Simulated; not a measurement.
Job for the program: R-r2SCAN/def2-TZVPPD on C2H2 (SMILES C#C) with ghost functions, monomers drawn apart or pushed together. Files ending in .json are basis or fitting sets from the Basis Set Exchange.

Input:
```yaml
crystal:
  periodic: [false, false, false]
  atoms:
    - {symbol: C, position_ang: [0.25182891, -0.53809691, 3.17868718]}
    - {symbol: C, position_ang: [-0.23338829, 0.55748077, 3.17770330]}
    - {symbol: H, position_ang: [0.68277594, -1.51074473, 3.18759766]}
    - {symbol: H, position_ang: [-0.66414165, 1.53022990, 3.18487742]}
basis:
  gaussian:
    orbitals: def2-TZVPPD.json
    ghost_atoms:
      - {symbol: F, position_ang: [-0.03245971, -0.01161536, 0.34874149]}
      - {symbol: H, position_ang: [-0.01822541, -0.00444956, 1.28328892]}
hamiltonian:
  xc: {name: r2SCAN}
scf: {lower_state_search: off}
```

Program output:

```
WARN dft: RAYON_NUM_THREADS=2 ignored (pool sized by the plan → 2); use --threads N
Functional definition: r2SCAN
these checks for a lower state are left out or cut short: stability, starts, cluster_reference, orbital_swaps, neighbouring_geometries, increment
integrals: 0.05 GiB planned
710 factors; their error is unknown
mean field: 0.51 GiB planned
mean field evaluation 1: about -2098.6238 eV, gradient 4.6e1 eV
mean field evaluation 2: about -2097.0844 eV, gradient 5.1e1 eV
mean field evaluation 4: about -2103.6486 eV, gradient 3.1e-1 eV
mean field evaluation 8: about -2103.6384 eV, gradient 6.8e-3 eV
mean field -2103.63841679 eV, -77.3072859198 hartree, gradient 3.0e-6 eV, S^2 0.000000; 0 other end points of the search recorded, 0 dependent functions left out
reference -2103.63842654 eV, -77.3072862779 hartree; 7, 7 occupied and 158, 158 virtual orbitals, 710 factors
Total energy: -2103.63842654 eV, -77.3072862779 hartree
Checks for a lower state left out: stability, starts, cluster_reference, orbital_swaps, neighbouring_geometries, increment
```

Self-consistency was reached.

Cost: roughly 1.5 core-seconds.
